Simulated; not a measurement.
2H MoTe2 was calculated with PBE-D3(BJ) (PAW).

Q: Estimate the interlayer binding energy, layer repeat distance and gap between the layers that the calculation returns.

A: 
* **interlayer binding energy**: 38.0 meV/Å²
* **layer repeat distance**: 6.850 Å
* **gap between the layers**: 3.216 Å

Note: a distance lies near a switch of the dispersion term, which can move the cell.

Spin–orbit coupling is not included.

The computed numbers hold no vibrational or temperature effects.

Cost on a shared machine: very roughly 4 core-minutes.
